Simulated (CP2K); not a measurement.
# C3H8S (SMILES CC(C)S): r2SCAN/cc-pVDZ

Aim: the energy change on altering one bond length of C3H8S at r2SCAN/cc-pVDZ, from 2 runs. 

Program for the calculation: CP2K 2026.2.

## Step 1: The molecule

C3H8S: 12 atoms, total charge 0, spin state singlet. As SMILES, `CC(C)S`. Geometry: relaxed at PBE0-D4/def2-TZVP. This is one conformer, not always the lowest.

Bond lengths: C1–C2 1.518 Å, C2–C3 1.518 Å, C2–S4 1.822 Å, C1–H5 1.090 Å, C1–H6 1.094 Å, C1–H7 1.094 Å, C2–H8 1.095 Å, C3–H9 1.095 Å, C3–H10 1.094 Å, C3–H11 1.090 Å, S4–H12 1.344 Å. Some angles: C1–C2–C3 112.3°, C1–C2–S4 111.9°, C3–C2–S4 111.9°, C1–C2–H8 109.0°, C3–C2–H8 109.0°, S4–C2–H8 102.2°, C2–C1–H5 111.4°, C2–C1–H6 110.6°, C2–C1–H7 110.4°, C2–C3–H9 110.4°.

## Step 2: The energy at r2SCAN/cc-pVDZ

File calc.inp:

```
&GLOBAL
   PROJECT calc
   RUN_TYPE ENERGY
   PRINT_LEVEL MEDIUM
&END
&FORCE_EVAL
   METHOD QUICKSTEP
   &DFT
      BASIS_SET_FILE_NAME ./cc_pvdz.basis
      POTENTIAL_FILE_NAME POTENTIAL
      CHARGE 0
      MULTIPLICITY 1
      &QS
         METHOD GAPW
         EPS_DEFAULT 1.0E-10
      &END
      &MGRID
         CUTOFF 280
         REL_CUTOFF 50
         NGRIDS 4
      &END
      &POISSON
         PERIODIC NONE
         POISSON_SOLVER MULTIPOLE
      &END
      &SCF
         SCF_GUESS ATOMIC
         EPS_SCF 1.0E-07
         MAX_SCF 150
         ADDED_MOS 10
         &DIAGONALIZATION
            ALGORITHM STANDARD
         &END
         &MIXING
            METHOD DIRECT_P_MIXING
            ALPHA 0.4
         &END
      &END
      &XC
         &XC_FUNCTIONAL
            &MGGA_X_R2SCAN
            &END
            &MGGA_C_R2SCAN
            &END
         &END
      &END
      &PRINT
         &MOMENTS
            PERIODIC F
            REFERENCE COM
            MAX_MOMENT 1
         &END
         &MO ON
            ENERGIES T
            OCCUPATION_NUMBERS T
            NDIGITS 6
            &EACH
               QS_SCF 0
            &END
            ADD_LAST NUMERIC
         &END
         &LOWDIN ON
         &END
         &HIRSHFELD OFF
         &END
         &MO_MOLDEN ON
            NDIGITS 8
         &END
      &END
   &END
   &SUBSYS
      &CELL
         ABC [angstrom] 10.2 10.7 10.3
         PERIODIC NONE
      &END
      &COORD
         C      4.268350     6.261650     4.436900
         C      5.215750     5.096750     4.658300
         C      5.985950     5.219250     5.960200
         S      4.362850     3.492350     4.522100
         H      3.740350     6.169050     3.487400
         H      3.522450     6.307250     5.235500
         H      4.818650     7.207650     4.440100
         H      5.926450     5.051850     3.826100
         H      6.555750     6.153550     5.980700
         H      5.300750     5.228050     6.812600
         H      6.677550     4.386650     6.092200
         H      3.540850     3.670850     5.570600
      &END
      &KIND C
         BASIS_SET cc-pVDZ
         POTENTIAL ALL
         LEBEDEV_GRID 194
         RADIAL_GRID 100
      &END
      &KIND S
         BASIS_SET cc-pVDZ
         POTENTIAL ALL
         LEBEDEV_GRID 194
         RADIAL_GRID 100
      &END
      &KIND H
         BASIS_SET cc-pVDZ
         POTENTIAL ALL
         LEBEDEV_GRID 194
         RADIAL_GRID 100
      &END
   &END
&END
```

On the command line:

```
$ OMP_NUM_THREADS=1 cp2k.psmp -i calc.inp -o calc.out
```

What it wrote:

```text
CP2K| version string:                                       CP2K version 2026.2
[...]
 GLOBAL| Method name                                                        CP2K
[...]
 GLOBAL| Run type                                                         ENERGY
[...]
 DFT| Spin restricted Kohn-Sham (RKS) calculation                            RKS
 DFT| Multiplicity                                                             1
[...]
 DFT| Charge                                                                   0
[...]
 FUNCTIONAL| MGGA_X_R2SCAN:
[...]
 FUNCTIONAL| MGGA_C_R2SCAN:
[...]
 QS| Method:                                                                GAPW
[...]
 QS| Density cutoff [a.u.]:                                                140.0
[...]
 QS| Relative density cutoff [a.u.]:                                        25.0
[...]
                             - Atoms:                                         12
[...]
                             - Spherical basis functions:                    100
[...]
 Number of electrons:                                                         42
[...]
     1 P_Mix/Diag. 0.40E+00    1.7     0.86129046      -517.7643265888 -5.18E+02
[...]
    16 DIIS/Diag.  0.12E-07    1.9     0.00000003      -517.2283399448  3.97E-11
  *** SCF run converged in    16 steps ***
[...]
  Overlap energy of the core charge distribution:               0.00000612142198
  Self energy of the core charge distribution:               -270.56552365694881
  Core Hamiltonian energy:                                   -246.26685074011405
  Hartree energy:                                              85.63564508600041
  Exchange-correlation energy:                                -13.28593338395892
[...]
                     Mulliken Population Analysis
 #  Atom  Element  Kind  Atomic population                           Net charge
       1     C        1          5.990416                              0.009584
       2     C        1          6.271233                             -0.271233
       3     C        1          5.990943                              0.009057
       4     S        2         16.114547                             -0.114547
       5     H        3          0.956608                              0.043392
       6     H        3          0.969744                              0.030256
       7     H        3          0.962601                              0.037399
       8     H        3          0.937805                              0.062195
       9     H        3          0.964420                              0.035580
      10     H        3          0.969109                              0.030891
      11     H        3          0.955175                              0.044825
      12     H        3          0.917397                              0.082603
[...]
  Dipole moment [Debye]
    X=  0.2859857E+00 Y=  0.1551775E+01 Z=  0.7390931E+00  Total=      1.7424269
 ENERGY| Total FORCE_EVAL ( QS ) energy [hartree]           -517.228339944813001
[...]
```

It took 31 s on 1 thread of Arm Neoverse V1, shared host; peak memory 0.64 GiB.

## Step 3: The distorted shape, same level

File molecule.xyz:

```xyz
12

C     -1.073524     0.925748    -0.229430
C     -0.126124    -0.239152    -0.008030
C      0.644076    -0.116652     1.293870
S     -0.979024    -1.843552    -0.144230
H     -1.601524     0.833148    -1.178930
H     -1.819424     0.971348     0.569170
H     -0.523224     1.871748    -0.226230
H      0.939900    -0.306500    -1.256300
H      1.213876     0.817648     1.314370
H     -0.041124    -0.107852     2.146270
H      1.335676    -0.949252     1.425870
H     -1.801024    -1.665052     0.904270
```

File calc.inp:

```
&GLOBAL
 PROJECT calc
 RUN_TYPE ENERGY
 PRINT_LEVEL MEDIUM
&END

&FORCE_EVAL
 METHOD QS
 &DFT
  BASIS_SET_FILE_NAME ./cc_pvdz.basis
  POTENTIAL_FILE_NAME POTENTIAL
  &QS
   METHOD GAPW
   EPS_DEFAULT 1.0E-10
  &END
  &MGRID
   CUTOFF 280
   REL_CUTOFF 50
   NGRIDS 4
  &END
  &POISSON
   PERIODIC NONE
   POISSON_SOLVER MULTIPOLE
  &END
  &SCF
   SCF_GUESS ATOMIC
   EPS_SCF 1.0E-07
   MAX_SCF 150
   ADDED_MOS 10
   &DIAGONALIZATION
    ALGORITHM STANDARD
   &END
   &MIXING
    METHOD BROYDEN_MIXING
    ALPHA 0.3
    NBUFFER 8
   &END
  &END
  &XC
   &XC_FUNCTIONAL
    &MGGA_X_R2SCAN
    &END
    &MGGA_C_R2SCAN
    &END
   &END
  &END
  &PRINT
   &MOMENTS
    PERIODIC F
    REFERENCE COM
    MAX_MOMENT 1
   &END
   &MO ON
    ENERGIES T
    OCCUPATION_NUMBERS T
    NDIGITS 6
    &EACH
     QS_SCF 0
    &END
    ADD_LAST NUMERIC
   &END
   &LOWDIN ON
   &END
   &HIRSHFELD OFF
   &END
  &END
 &END
 &SUBSYS
  &CELL
   ABC 10.2 10.7 10.4
   PERIODIC NONE
  &END
  &TOPOLOGY
   COORD_FILE_NAME molecule.xyz
   COORD_FILE_FORMAT XYZ
   &CENTER_COORDINATES
   &END
  &END
  &KIND C
   BASIS_SET cc-pVDZ
   POTENTIAL ALL
   LEBEDEV_GRID 194
   RADIAL_GRID 100
  &END
  &KIND S
   BASIS_SET cc-pVDZ
   POTENTIAL ALL
   LEBEDEV_GRID 194
   RADIAL_GRID 100
  &END
  &KIND H
   BASIS_SET cc-pVDZ
   POTENTIAL ALL
   LEBEDEV_GRID 194
   RADIAL_GRID 100
  &END
 &END
&END
```

On the command line:

```
$ OMP_NUM_THREADS=1 cp2k.psmp -i calc.inp -o calc.out
```

What it wrote:

```text
CP2K| version string:                                       CP2K version 2026.2
[...]
 GLOBAL| Method name                                                        CP2K
[...]
 GLOBAL| Run type                                                         ENERGY
[...]
 DFT| Spin restricted Kohn-Sham (RKS) calculation                            RKS
 DFT| Multiplicity                                                             1
[...]
 DFT| Charge                                                                   0
[...]
 FUNCTIONAL| MGGA_X_R2SCAN:
[...]
 FUNCTIONAL| MGGA_C_R2SCAN:
[...]
 QS| Method:                                                                GAPW
[...]
 QS| Density cutoff [a.u.]:                                                140.0
[...]
 QS| Relative density cutoff [a.u.]:                                        25.0
[...]
                             - Atoms:                                         12
[...]
                             - Spherical basis functions:                    100
[...]
 Number of electrons:                                                         42
[...]
     1 NoMix/Diag. 0.30E+00    1.7     0.86161954      -517.6000436931 -5.18E+02
[...]
    29 Broy./Diag. 0.30E+00    2.0     0.00000007      -517.1597454024  1.19E-07
  *** SCF run converged in    29 steps ***
[...]
  Overlap energy of the core charge distribution:               0.00000535624426
  Self energy of the core charge distribution:               -270.56552365694881
  Core Hamiltonian energy:                                   -246.58544428768786
  Hartree energy:                                              85.91463490396509
  Exchange-correlation energy:                                -13.15227663490497
[...]
                     Mulliken Population Analysis
 #  Atom  Element  Kind  Atomic population                           Net charge
       1     C        1          5.959381                              0.040619
       2     C        1          6.368409                             -0.368409
       3     C        1          5.960818                              0.039182
       4     S        2         16.076084                             -0.076084
       5     H        3          0.948462                              0.051538
       6     H        3          0.965454                              0.034546
       7     H        3          0.954989                              0.045011
       8     H        3          0.978263                              0.021737
       9     H        3          0.956922                              0.043078
      10     H        3          0.963267                              0.036733
      11     H        3          0.947308                              0.052692
      12     H        3          0.920643                              0.079357
[...]
  Dipole moment [Debye]
    X= -0.1541719E+00 Y=  0.1599272E+01 Z=  0.1268979E+01  Total=      2.0473759
 ENERGY| Total FORCE_EVAL ( QS ) energy [hartree]           -517.159745402367207
[...]
```

Run time: 58 s. Hardware: 1 thread of Arm Neoverse V1, shared host; peak memory 1 GiB.

## Step 4: Summary of results

At r2SCAN/cc-pVDZ:

```
                                                         quantity          value
                                        first shape: total energy  -517.22834 Eh
                                       first shape: dipole moment         1.74 D
                                         first shape: HOMO energy       -5.60 eV
                                         first shape: LUMO energy        0.36 eV
                                       first shape: HOMO–LUMO gap        5.96 eV
                                    distorted shape: total energy  -517.15975 Eh
                                   distorted shape: dipole moment         2.05 D
                                     distorted shape: HOMO energy       -5.69 eV
                                     distorted shape: LUMO energy       -1.11 eV
                                   distorted shape: HOMO–LUMO gap        4.58 eV
energy change with the C2–H8 bond stretched from 1.095 to 1.643 Å       1.867 eV
```

What this shows: With the C2–H8 bond stretched from 1.095 to 1.643 Å the energy rises by 1.87 eV (43 kcal/mol). The first shape isn't relaxed at this level, so the change isn't measured from a minimum.
